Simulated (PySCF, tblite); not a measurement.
# C₅H₅O+: changes of charge, part 2 of 4

tblite 0.8.0 and PySCF 2.14.0. Atoms count from 0.

### Step 11. Harmonic vibrations (C₅H₅O radical, [CH]1C=COC=C1): PBE0-D3(BJ)/def2-SVP

What the job is given:

```
{"job": {"xc": "PBE0", "basis": "def2-SVP", "d3": "d3bj", "grid": 2, "kind": "hessian"}, "charge": 0, "multiplicity": 2}
C     -0.394958     1.162347     0.032509
C     -1.290014     0.063116     0.027410
C     -0.817667    -1.211652    -0.020778
O      0.515308    -1.501915    -0.067707
C      1.391724    -0.455394    -0.060709
C      0.985119     0.841900    -0.013747
H     -0.746822     2.192191     0.070707
H     -2.371623     0.209346     0.061935
H     -1.430111    -2.112593    -0.028333
H      2.427261    -0.791819    -0.098121
H      1.750564     1.620773    -0.012527
```

The log of the run:

```text
coarse grid: 9616 points
cycle   1  E = -268.1060377886  dE =  9.897e-01  |g| = 3.085e-01  |ddm| = 2.625e+00
cycle   2  E = -268.0845633815  dE =  2.147e-02  |g| = 3.932e-01  |ddm| = 5.823e-01
cycle   3  E = -268.1505224739  dE = -6.596e-02  |g| = 4.849e-02  |ddm| = 3.458e-01
cycle   4  E = -268.1516946789  dE = -1.172e-03  |g| = 2.747e-02  |ddm| = 7.773e-02
cycle   5  E = -268.1521518064  dE = -4.571e-04  |g| = 1.264e-02  |ddm| = 4.112e-02
cycle   6  E = -268.1523005775  dE = -1.488e-04  |g| = 6.759e-03  |ddm| = 2.087e-02
cycle   7  E = -268.1523691993  dE = -6.862e-05  |g| = 2.466e-03  |ddm| = 1.460e-02
cycle   8  E = -268.1523906654  dE = -2.147e-05  |g| = 1.092e-03  |ddm| = 1.208e-02
cycle   9  E = -268.1523921625  dE = -1.497e-06  |g| = 4.873e-04  |ddm| = 2.397e-03
final grid: 94112 points
cycle  10  E = -268.1977904847  dE = -1.616e-05  |g| = 6.513e-03  |ddm| = 1.757e-02
cycle  11  E = -268.1977655020  dE =  2.498e-05  |g| = 1.032e-02  |ddm| = 1.260e-02
cycle  12  E = -268.1978076248  dE = -4.212e-05  |g| = 1.195e-03  |ddm| = 8.667e-03
cycle  13  E = -268.1978083949  dE = -7.702e-07  |g| = 2.168e-04  |ddm| = 1.453e-03
cycle  14  E = -268.1978084245  dE = -2.956e-08  |g| = 1.049e-04  |ddm| = 3.410e-04
cycle  15  E = -268.1978084372  dE = -1.274e-08  |g| = 3.590e-05  |ddm| = 1.770e-04
cycle  16  E = -268.1978084424  dE = -5.174e-09  |g| = 1.319e-05  |ddm| = 1.814e-04
cycle  17  E = -268.1978084432  dE = -7.542e-10  |g| = 5.167e-06  |ddm| = 8.344e-05
cycle  18  E = -268.1978084432  dE = -3.109e-11  |g| = 2.762e-06  |ddm| = 1.154e-05
converged SCF energy = -268.1978084432

mode    cm-1
  1     241.5
  2     423.9
  3     553.9
  4     610.9
  5     641.9
  6     664.2
  7     731.8
  8     755.7
  9     938.2
 10     941.3
 11     944.7
 12    1018.7
 13    1025.2
 14    1045.0
 15    1091.7
 16    1214.1
 17    1274.7
 18    1333.4
 19    1389.0
 20    1447.0
 21    1560.0
 22    1685.1
 23    3225.3
 24    3227.3
 25    3256.9
 26    3264.8
 27    3270.8
ZPE 225.957  H(298)-E 240.877  G(298)-E 152.995 kJ/mol  S 294.76 J/(mol K)
```

Run time: 5 min. Hardware: 1 thread of Arm Neoverse V1, shared host; peak memory 1.8 GiB.

Zero-point energy 225.96 kJ/mol (xTB gave 216.57).

### Step 12. Single point (C5H5O+): PBE0-D3(BJ)/ma-def2-TZVP

Geometry: PBE0-D3(BJ)/def2-SVP, that of another charge or spin state.

Settings changed since step 11:

```diff
@@ -1,2 +1,2 @@
-{"job": {"xc": "PBE0", "basis": "def2-SVP", "d3": "d3bj", "grid": 2, "kind": "hessian"}, "charge": 0, "multiplicity": 2}
+{"job": {"kind": "sp", "xc": "PBE0", "basis": "ma-def2-TZVP", "d3": "d3bj", "grid": 2}, "charge": 1, "multiplicity": 1}
 C     -0.394958     1.162347     0.032509
```

The log of the run:

```text
coarse grid: 9616 points
cycle   1  E = -268.2371505811  dE =  1.248e+00  |g| = 4.048e-01  |ddm| = 2.726e+00
cycle   2  E = -268.2142409918  dE =  2.291e-02  |g| = 5.448e-01  |ddm| = 6.684e-01
cycle   3  E = -268.2709616598  dE = -5.672e-02  |g| = 7.078e-02  |ddm| = 2.967e-01
cycle   4  E = -268.2715379281  dE = -5.763e-04  |g| = 3.970e-02  |ddm| = 5.872e-02
cycle   5  E = -268.2718354153  dE = -2.975e-04  |g| = 1.121e-02  |ddm| = 2.750e-02
cycle   6  E = -268.2718607410  dE = -2.533e-05  |g| = 5.070e-03  |ddm| = 1.075e-02
cycle   7  E = -268.2718673282  dE = -6.587e-06  |g| = 6.734e-04  |ddm| = 3.420e-03
final grid: 94112 points
cycle   8  E = -268.2594952735  dE = -4.448e-05  |g| = 1.094e-02  |ddm| = 1.012e-01
cycle   9  E = -268.2594524947  dE =  4.278e-05  |g| = 1.886e-02  |ddm| = 1.500e-02
cycle  10  E = -268.2595162655  dE = -6.377e-05  |g| = 2.259e-03  |ddm| = 9.724e-03
cycle  11  E = -268.2595174486  dE = -1.183e-06  |g| = 5.076e-04  |ddm| = 1.736e-03
cycle  12  E = -268.2595175037  dE = -5.507e-08  |g| = 2.101e-04  |ddm| = 4.395e-04
cycle  13  E = -268.2595175158  dE = -1.205e-08  |g| = 2.316e-05  |ddm| = 1.664e-04
cycle  14  E = -268.2595175159  dE = -1.162e-10  |g| = 4.295e-06  |ddm| = 2.438e-05
converged SCF energy = -268.2595175159
```

It took 11 s on 1 thread of Arm Neoverse V1, shared host; peak memory 0.66 GiB.

### Step 13. Single point (C₅H₅O radical, [CH]1C=COC=C1): PBE0-D3(BJ)/ma-def2-TZVP

Geometry: PBE0-D3(BJ)/def2-SVP.

Settings changed since step 12:

```diff
@@ -1,2 +1,2 @@
-{"job": {"kind": "sp", "xc": "PBE0", "basis": "ma-def2-TZVP", "d3": "d3bj", "grid": 2}, "charge": 1, "multiplicity": 1}
+{"job": {"kind": "sp", "xc": "PBE0", "basis": "ma-def2-TZVP", "d3": "d3bj", "grid": 2}, "charge": 0, "multiplicity": 2}
 C     -0.394958     1.162347     0.032509
```

The log of the run:

```text
final grid: 94112 points
cycle   1  E = -268.4526440739  dE =  3.591e-03  |g| = 2.777e-01  |ddm| = 5.216e-01
cycle   2  E = -268.4369922020  dE =  1.565e-02  |g| = 3.483e-01  |ddm| = 5.180e-01
cycle   3  E = -268.4895675832  dE = -5.258e-02  |g| = 5.133e-02  |ddm| = 2.523e-01
cycle   4  E = -268.4907213396  dE = -1.154e-03  |g| = 1.221e-02  |ddm| = 3.821e-02
cycle   5  E = -268.4908485170  dE = -1.272e-04  |g| = 7.201e-03  |ddm| = 1.668e-02
cycle   6  E = -268.4909119269  dE = -6.341e-05  |g| = 3.941e-03  |ddm| = 1.148e-02
cycle   7  E = -268.4909431053  dE = -3.118e-05  |g| = 1.515e-03  |ddm| = 1.005e-02
cycle   8  E = -268.4909477814  dE = -4.676e-06  |g| = 7.461e-04  |ddm| = 4.365e-03
cycle   9  E = -268.4909483714  dE = -5.900e-07  |g| = 2.699e-04  |ddm| = 1.173e-03
cycle  10  E = -268.4909485112  dE = -1.397e-07  |g| = 5.245e-05  |ddm| = 8.014e-04
cycle  11  E = -268.4909485176  dE = -6.408e-09  |g| = 1.634e-05  |ddm| = 1.737e-04
converged SCF energy = -268.4909485176
```

Wall time 20 s (1 thread of Arm Neoverse V1, shared host); peak memory 0.76 GiB.

### Step 14. Single point (C₅H₅O+): PBE0-D3(BJ)/ma-def2-TZVP in dimethylsulfoxide

Geometry: PBE0-D3(BJ)/def2-SVP.

What the job is given:

```
{"job": {"kind": "sp", "xc": "PBE0", "basis": "ma-def2-TZVP", "d3": "d3bj", "grid": 2, "solvent": "dimethylsulfoxide"}, "charge": 1, "multiplicity": 1}
C     -0.388629     1.124747     0.043707
C     -1.299727     0.063299     0.035134
C     -0.801190    -1.217146    -0.021821
O      0.498730    -1.434354    -0.067560
C      1.384616    -0.457735    -0.061398
C      0.983393     0.856537    -0.006104
H     -0.746385     2.157157     0.089310
H     -2.379019     0.222295     0.072428
H     -1.386730    -2.139175    -0.035298
H      2.414821    -0.818303    -0.104146
H      1.732237     1.650710    -0.001606
```

The log of the run:

```text
final grid: 94112 points
cycle   1  E = -268.3545261409  dE = -1.572e-04  |g| = 7.045e-03  |ddm| = 2.534e-01
cycle   2  E = -268.3545162906  dE =  9.850e-06  |g| = 1.093e-02  |ddm| = 2.633e-02
cycle   3  E = -268.3545364093  dE = -2.012e-05  |g| = 8.349e-04  |ddm| = 4.995e-03
cycle   4  E = -268.3545364725  dE = -6.321e-08  |g| = 5.684e-04  |ddm| = 1.461e-03
cycle   5  E = -268.3545365531  dE = -8.060e-08  |g| = 1.454e-04  |ddm| = 5.956e-04
cycle   6  E = -268.3545365586  dE = -5.488e-09  |g| = 3.418e-05  |ddm| = 1.792e-04
converged SCF energy = -268.3545365586
```

It took 8.2 s on 1 thread of Arm Neoverse V1, shared host; peak memory 0.7 GiB.

### Step 15. Single point (C5H5O radical, [CH]1C=COC=C1): PBE0-D3(BJ)/ma-def2-TZVP in dimethylsulfoxide

Geometry: PBE0-D3(BJ)/def2-SVP.

What the job is given:

```
{"job": {"kind": "sp", "xc": "PBE0", "basis": "ma-def2-TZVP", "d3": "d3bj", "grid": 2, "solvent": "dimethylsulfoxide"}, "charge": 0, "multiplicity": 2}
C     -0.394958     1.162347     0.032509
C     -1.290014     0.063116     0.027410
C     -0.817667    -1.211652    -0.020778
O      0.515308    -1.501915    -0.067707
C      1.391724    -0.455394    -0.060709
C      0.985119     0.841900    -0.013747
H     -0.746822     2.192191     0.070707
H     -2.371623     0.209346     0.061935
H     -1.430111    -2.112593    -0.028333
H      2.427261    -0.791819    -0.098121
H      1.750564     1.620773    -0.012527
```

The log of the run:

```text
final grid: 94112 points
cycle   1  E = -268.4961071634  dE = -4.433e-04  |g| = 1.438e-02  |ddm| = 1.942e-01
cycle   2  E = -268.4960936285  dE =  1.353e-05  |g| = 1.679e-02  |ddm| = 3.524e-02
cycle   3  E = -268.4962155234  dE = -1.219e-04  |g| = 2.484e-03  |ddm| = 1.311e-02
cycle   4  E = -268.4962175524  dE = -2.029e-06  |g| = 8.836e-04  |ddm| = 2.208e-03
cycle   5  E = -268.4962178837  dE = -3.314e-07  |g| = 2.414e-04  |ddm| = 1.339e-03
cycle   6  E = -268.4962179155  dE = -3.174e-08  |g| = 1.094e-04  |ddm| = 2.826e-04
cycle   7  E = -268.4962179245  dE = -9.044e-09  |g| = 2.733e-05  |ddm| = 1.283e-04
converged SCF energy = -268.4962179245
```

Run time: 14 s. Hardware: 1 thread of Arm Neoverse V1, shared host; peak memory 0.74 GiB.

### Step 16. Changes of charge: PBE0-D3(BJ)/ma-def2-TZVP

This step combines the energies above: geometries from PBE0-D3(BJ)/def2-SVP, zero-point and thermal terms from PBE0-D3(BJ)/def2-SVP.

What the job is given:

```
{"job": {"kind": "rx", "dirs": [-1], "geom": {"xc": "PBE0", "basis": "def2-SVP", "d3": "d3bj", "grid": 1}, "hess": 1, "level": {"xc": "PBE0", "basis": "ma-def2-TZVP", "d3": "d3bj", "solvents": ["dimethylsulfoxide"]}}, "charge": 1, "multiplicity": 1}
C     -0.388629     1.124747     0.043707
C     -1.299727     0.063299     0.035134
C     -0.801190    -1.217146    -0.021821
O      0.498730    -1.434354    -0.067560
C      1.384616    -0.457735    -0.061398
C      0.983393     0.856537    -0.006104
H     -0.746385     2.157157     0.089310
H     -2.379019     0.222295     0.072428
H     -1.386730    -2.139175    -0.035298
H      2.414821    -0.818303    -0.104146
H      1.732237     1.650710    -0.001606
```

Output (the driver's rows laid out field by field):

```text
ionisation and electron attachment, PBE0-D3(BJ)/ma-def2-TZVP // PBE0-D3(BJ)/def2-SVP

row 1
  change                  reduction
  charge                  0
  multiplicity            2
  vertical_ev             5.9883
  vertical_s2             0.786
  formula                 C5H5O
  smiles                  [CH]1C=COC=C1
  kept                    yes
  pieces                  1
  point_group             C2v
  adiabatic_electronic_ev 6.1541
  adiabatic_ev            6.2536
  free_energy_ev          6.2793
  s2                      0.786
  bonds_moved             3 4 1.319 1.365; 2 3 1.319 1.365; 0 1 1.399 1.418; 0 5 1.399 1.418
  spin_on                 0 C 0.523; 4 C 0.305; 2 C 0.305; 3 O 0.187
  charge_moved            0 C -0.201; 3 O -0.156; 4 C -0.138; 2 C -0.138
  vertical_back_ev        6.2976
  relaxation_parent_ev    0.1435
  relaxation_ion_ev       0.1658
  reorganisation_ev       0.3093
  solution                solvent dimethylsulfoxide, absolute_potential_v 3.9805, solvation_parent_kj -235.63, solvation_ion_kj -13.83
```

Run time: 9.3 min. Hardware: 1 thread of Arm Neoverse V1, shared host; peak memory 0.74 GiB.

Energy taken up on oxidation, or given off on reduction (eV; adiabatic with zero-point energy):

```
                    change        product  vertical  adiabatic  free energy  reorganisation  ⟨S²⟩
reduction (multiplicity 2)  [CH]1C=COC=C1      5.99       6.25         6.28            0.31  0.79
```

On reduction to multiplicity 2 charge changes most on C0 (-0.20 e), O3 (-0.16 e), C4 (-0.14 e); the spin sits on C0 (0.52), C4 (0.30), C2 (0.30); the bond O3–C4 goes from 1.319 to 1.365 Å; the absolute potential is 3.98 V in dimethylsulfoxide.

### Step 17. Single point (C₅H₅O+): PBE0-D3(BJ)/cc-pVTZ

Geometry: PBE0-D3(BJ)/def2-SVP.

Settings changed since step 16:

```diff
@@ -1,2 +1,2 @@
-{"job": {"kind": "rx", "dirs": [-1], "geom": {"xc": "PBE0", "basis": "def2-SVP", "d3": "d3bj", "grid": 1}, "hess": 1, "level": {"xc": "PBE0", "basis": "ma-def2-TZVP", "d3": "d3bj", "solvents": ["dimethylsulfoxide"]}}, "charge": 1, "multiplicity": 1}
+{"job": {"kind": "sp", "xc": "PBE0", "basis": "cc-pVTZ", "d3": "d3bj", "grid": 2}, "charge": 1, "multiplicity": 1}
 C     -0.388629     1.124747     0.043707
```

The log of the run:

```text
coarse grid: 9616 points
cycle   1  E = -268.2384135638  dE =  1.384e+00  |g| = 3.953e-01  |ddm| = 6.945e+00
cycle   2  E = -268.2179063540  dE =  2.051e-02  |g| = 5.146e-01  |ddm| = 1.221e+00
cycle   3  E = -268.2708608048  dE = -5.295e-02  |g| = 5.513e-02  |ddm| = 6.986e-01
cycle   4  E = -268.2713013002  dE = -4.405e-04  |g| = 3.257e-02  |ddm| = 1.062e-01
cycle   5  E = -268.2715521422  dE = -2.508e-04  |g| = 1.078e-02  |ddm| = 5.433e-02
cycle   6  E = -268.2715734640  dE = -2.132e-05  |g| = 4.113e-03  |ddm| = 1.607e-02
cycle   7  E = -268.2715770784  dE = -3.614e-06  |g| = 5.430e-04  |ddm| = 5.694e-03
final grid: 94112 points
cycle   8  E = -268.2574635127  dE = -5.876e-05  |g| = 1.013e-02  |ddm| = 1.238e-01
cycle   9  E = -268.2574341473  dE =  2.937e-05  |g| = 1.622e-02  |ddm| = 3.014e-02
cycle  10  E = -268.2574815368  dE = -4.739e-05  |g| = 2.118e-03  |ddm| = 1.849e-02
cycle  11  E = -268.2574825829  dE = -1.046e-06  |g| = 4.241e-04  |ddm| = 3.450e-03
cycle  12  E = -268.2574826179  dE = -3.505e-08  |g| = 1.919e-04  |ddm| = 7.757e-04
cycle  13  E = -268.2574826277  dE = -9.764e-09  |g| = 2.678e-05  |ddm| = 2.965e-04
converged SCF energy = -268.2574826277
```

It took 10 s on 1 thread of Arm Neoverse V1, shared host; peak memory 0.68 GiB.

### Step 18. Single point (C₅H₅O radical): PBE0-D3(BJ)/cc-pVTZ

Geometry: PBE0-D3(BJ)/def2-SVP, that of another charge or spin state.

Settings changed since step 17:

```diff
@@ -1,2 +1,2 @@
-{"job": {"kind": "sp", "xc": "PBE0", "basis": "cc-pVTZ", "d3": "d3bj", "grid": 2}, "charge": 1, "multiplicity": 1}
+{"job": {"kind": "sp", "xc": "PBE0", "basis": "cc-pVTZ", "d3": "d3bj", "grid": 2}, "charge": 0, "multiplicity": 2}
 C     -0.388629     1.124747     0.043707
```

The log of the run:

```text
final grid: 94112 points
cycle   1  E = -268.4382102303  dE =  3.250e-03  |g| = 2.796e-01  |ddm| = 9.513e-01
cycle   2  E = -268.4205807064  dE =  1.763e-02  |g| = 3.565e-01  |ddm| = 9.917e-01
cycle   3  E = -268.4741540625  dE = -5.357e-02  |g| = 5.558e-02  |ddm| = 5.303e-01
cycle   4  E = -268.4755901533  dE = -1.436e-03  |g| = 1.225e-02  |ddm| = 8.471e-02
cycle   5  E = -268.4757236596  dE = -1.335e-04  |g| = 7.019e-03  |ddm| = 2.811e-02
cycle   6  E = -268.4757891433  dE = -6.548e-05  |g| = 3.589e-03  |ddm| = 1.898e-02
cycle   7  E = -268.4758209469  dE = -3.180e-05  |g| = 1.419e-03  |ddm| = 1.698e-02
cycle   8  E = -268.4758256516  dE = -4.705e-06  |g| = 6.755e-04  |ddm| = 7.742e-03
cycle   9  E = -268.4758261226  dE = -4.709e-07  |g| = 2.625e-04  |ddm| = 1.899e-03
cycle  10  E = -268.4758262321  dE = -1.095e-07  |g| = 4.378e-05  |ddm| = 1.172e-03
cycle  11  E = -268.4758262364  dE = -4.327e-09  |g| = 1.455e-05  |ddm| = 2.264e-04
converged SCF energy = -268.4758262364
```

It took 21 s on 1 thread of Arm Neoverse V1, shared host; peak memory 0.76 GiB.

### Step 19. Single point (C5H5O+): PBE0-D3(BJ)/cc-pVTZ

Geometry: PBE0-D3(BJ)/def2-SVP, that of another charge or spin state.

What the job is given:

```
{"job": {"kind": "sp", "xc": "PBE0", "basis": "cc-pVTZ", "d3": "d3bj", "grid": 2}, "charge": 1, "multiplicity": 1}
C     -0.394958     1.162347     0.032509
C     -1.290014     0.063116     0.027410
C     -0.817667    -1.211652    -0.020778
O      0.515308    -1.501915    -0.067707
C      1.391724    -0.455394    -0.060709
C      0.985119     0.841900    -0.013747
H     -0.746822     2.192191     0.070707
H     -2.371623     0.209346     0.061935
H     -1.430111    -2.112593    -0.028333
H      2.427261    -0.791819    -0.098121
H      1.750564     1.620773    -0.012527
```

The log of the run:

```text
coarse grid: 9616 points
cycle   1  E = -268.2310186649  dE =  1.247e+00  |g| = 4.025e-01  |ddm| = 6.905e+00
cycle   2  E = -268.2082904415  dE =  2.273e-02  |g| = 5.433e-01  |ddm| = 1.235e+00
cycle   3  E = -268.2643297762  dE = -5.604e-02  |g| = 6.933e-02  |ddm| = 6.986e-01
cycle   4  E = -268.2648818477  dE = -5.521e-04  |g| = 3.859e-02  |ddm| = 1.084e-01
cycle   5  E = -268.2651597116  dE = -2.779e-04  |g| = 1.098e-02  |ddm| = 5.715e-02
cycle   6  E = -268.2651833467  dE = -2.364e-05  |g| = 5.121e-03  |ddm| = 1.980e-02
cycle   7  E = -268.2651900577  dE = -6.711e-06  |g| = 6.736e-04  |ddm| = 7.216e-03
final grid: 94112 points
cycle   8  E = -268.2523033263  dE = -5.719e-05  |g| = 1.138e-02  |ddm| = 1.210e-01
cycle   9  E = -268.2522571200  dE =  4.621e-05  |g| = 1.967e-02  |ddm| = 3.403e-02
cycle  10  E = -268.2523258491  dE = -6.873e-05  |g| = 2.315e-03  |ddm| = 2.155e-02
cycle  11  E = -268.2523270919  dE = -1.243e-06  |g| = 5.212e-04  |ddm| = 3.775e-03
cycle  12  E = -268.2523271494  dE = -5.753e-08  |g| = 2.161e-04  |ddm| = 9.450e-04
cycle  13  E = -268.2523271621  dE = -1.266e-08  |g| = 2.530e-05  |ddm| = 3.255e-04
cycle  14  E = -268.2523271622  dE = -1.393e-10  |g| = 4.625e-06  |ddm| = 3.656e-05
converged SCF energy = -268.2523271622
```

It took 12 s on 1 thread of Arm Neoverse V1, shared host; peak memory 0.68 GiB.

### Step 20. Single point (C₅H₅O radical, [CH]1C=COC=C1): PBE0-D3(BJ)/cc-pVTZ

Geometry: PBE0-D3(BJ)/def2-SVP.

Settings changed since step 19:

```diff
@@ -1,2 +1,2 @@
-{"job": {"kind": "sp", "xc": "PBE0", "basis": "cc-pVTZ", "d3": "d3bj", "grid": 2}, "charge": 1, "multiplicity": 1}
+{"job": {"kind": "sp", "xc": "PBE0", "basis": "cc-pVTZ", "d3": "d3bj", "grid": 2}, "charge": 0, "multiplicity": 2}
 C     -0.394958     1.162347     0.032509
```

The log of the run:

```text
final grid: 94112 points
cycle   1  E = -268.4465674220  dE =  1.275e-03  |g| = 2.707e-01  |ddm| = 9.275e-01
cycle   2  E = -268.4334931158  dE =  1.307e-02  |g| = 3.342e-01  |ddm| = 9.405e-01
cycle   3  E = -268.4808763240  dE = -4.738e-02  |g| = 5.027e-02  |ddm| = 4.931e-01
cycle   4  E = -268.4819737419  dE = -1.097e-03  |g| = 1.172e-02  |ddm| = 7.242e-02
cycle   5  E = -268.4820943370  dE = -1.206e-04  |g| = 7.070e-03  |ddm| = 2.745e-02
cycle   6  E = -268.4821575893  dE = -6.325e-05  |g| = 3.850e-03  |ddm| = 1.934e-02
cycle   7  E = -268.4821867972  dE = -2.921e-05  |g| = 1.458e-03  |ddm| = 1.573e-02
cycle   8  E = -268.4821910320  dE = -4.235e-06  |g| = 7.325e-04  |ddm| = 6.980e-03
cycle   9  E = -268.4821915931  dE = -5.612e-07  |g| = 2.519e-04  |ddm| = 2.014e-03
cycle  10  E = -268.4821917175  dE = -1.244e-07  |g| = 4.701e-05  |ddm| = 1.254e-03
cycle  11  E = -268.4821917226  dE = -5.022e-09  |g| = 1.572e-05  |ddm| = 2.407e-04
converged SCF energy = -268.4821917226
```

It took 22 s on 1 thread of Arm Neoverse V1, shared host; peak memory 0.75 GiB.

### Step 21. Changes of charge: PBE0-D3(BJ)/cc-pVTZ

This step combines the energies above: geometries from PBE0-D3(BJ)/def2-SVP, zero-point and thermal terms from PBE0-D3(BJ)/def2-SVP.

What the job is given:

```
{"job": {"kind": "rx", "dirs": [-1], "geom": {"xc": "PBE0", "basis": "def2-SVP", "d3": "d3bj", "grid": 1}, "hess": 1, "level": {"xc": "PBE0", "basis": "cc-pVTZ", "d3": "d3bj"}}, "charge": 1, "multiplicity": 1}
C     -0.388629     1.124747     0.043707
C     -1.299727     0.063299     0.035134
C     -0.801190    -1.217146    -0.021821
O      0.498730    -1.434354    -0.067560
C      1.384616    -0.457735    -0.061398
C      0.983393     0.856537    -0.006104
H     -0.746385     2.157157     0.089310
H     -2.379019     0.222295     0.072428
H     -1.386730    -2.139175    -0.035298
H      2.414821    -0.818303    -0.104146
H      1.732237     1.650710    -0.001606
```

Output (the driver's rows laid out field by field):

```text
ionisation and electron attachment, PBE0-D3(BJ)/cc-pVTZ // PBE0-D3(BJ)/def2-SVP

row 1
  change                  reduction
  charge                  0
  multiplicity            2
  vertical_ev             5.9414
  vertical_s2             0.786
  formula                 C5H5O
  smiles                  [CH]1C=COC=C1
  kept                    yes
  pieces                  1
  point_group             C2v
  adiabatic_electronic_ev 6.1146
  adiabatic_ev            6.2142
  free_energy_ev          6.2398
  s2                      0.786
  bonds_moved             3 4 1.319 1.365; 2 3 1.319 1.365; 0 1 1.399 1.418; 0 5 1.399 1.418
  spin_on                 0 C 0.524; 4 C 0.304; 2 C 0.304; 3 O 0.188
  charge_moved            0 C -0.199; 3 O -0.154; 4 C -0.138; 2 C -0.137
  vertical_back_ev        6.2549
  relaxation_parent_ev    0.1403
  relaxation_ion_ev       0.1732
  reorganisation_ev       0.3135
```

It took 65 s on 1 thread of Arm Neoverse V1, shared host; peak memory 0.75 GiB.

Energy taken up on oxidation, or given off on reduction (eV; adiabatic with zero-point energy):

```csv
change,product,vertical,adiabatic,free energy,reorganisation,⟨S²⟩
reduction (multiplicity 2),[CH]1C=COC=C1,5.94,6.21,6.24,0.31,0.79
```

On reduction to multiplicity 2 charge changes most on C0 (-0.20 e), O3 (-0.15 e), C4 (-0.14 e); the spin sits on C0 (0.52), C4 (0.30), C2 (0.30); the bond O3–C4 goes from 1.319 to 1.365 Å.

### Step 22. Single point (C5H5O+): PBE0-D3(BJ)/def2-SV(P)

Geometry: PBE0-D3(BJ)/def2-SVP.

Settings changed since step 21:

```diff
@@ -1,2 +1,2 @@
-{"job": {"kind": "rx", "dirs": [-1], "geom": {"xc": "PBE0", "basis": "def2-SVP", "d3": "d3bj", "grid": 1}, "hess": 1, "level": {"xc": "PBE0", "basis": "cc-pVTZ", "d3": "d3bj"}}, "charge": 1, "multiplicity": 1}
+{"job": {"kind": "sp", "xc": "PBE0", "basis": "def2-SV(P)", "d3": "d3bj", "grid": 2}, "charge": 1, "multiplicity": 1}
 C     -0.388629     1.124747     0.043707
```

The log of the run:

```text
coarse grid: 9616 points
cycle   1  E = -267.8819370169  dE =  1.363e+00  |g| = 3.783e-01  |ddm| = 3.616e+00
cycle   2  E = -267.8629081398  dE =  1.903e-02  |g| = 4.858e-01  |ddm| = 6.975e-01
cycle   3  E = -267.9150251338  dE = -5.212e-02  |g| = 5.396e-02  |ddm| = 4.039e-01
cycle   4  E = -267.9155228453  dE = -4.977e-04  |g| = 2.991e-02  |ddm| = 7.653e-02
cycle   5  E = -267.9157464841  dE = -2.236e-04  |g| = 1.025e-02  |ddm| = 3.519e-02
cycle   6  E = -267.9157672327  dE = -2.075e-05  |g| = 3.393e-03  |ddm| = 1.019e-02
cycle   7  E = -267.9157698118  dE = -2.579e-06  |g| = 6.353e-04  |ddm| = 3.222e-03
final grid: 94112 points
cycle   8  E = -267.9596240716  dE = -9.623e-06  |g| = 9.590e-03  |ddm| = 2.346e-02
cycle   9  E = -267.9595943986  dE =  2.967e-05  |g| = 1.566e-02  |ddm| = 1.753e-02
cycle  10  E = -267.9596422924  dE = -4.789e-05  |g| = 1.765e-03  |ddm| = 1.170e-02
cycle  11  E = -267.9596431067  dE = -8.143e-07  |g| = 3.161e-04  |ddm| = 1.923e-03
cycle  12  E = -267.9596431317  dE = -2.499e-08  |g| = 8.197e-05  |ddm| = 3.593e-04
cycle  13  E = -267.9596431336  dE = -1.902e-09  |g| = 8.435e-06  |ddm| = 9.421e-05
converged SCF energy = -267.9596431336
```

Run time: 2.4 s. Hardware: 1 thread of Arm Neoverse V1, shared host.

(Part 2 of 4 ends here.)
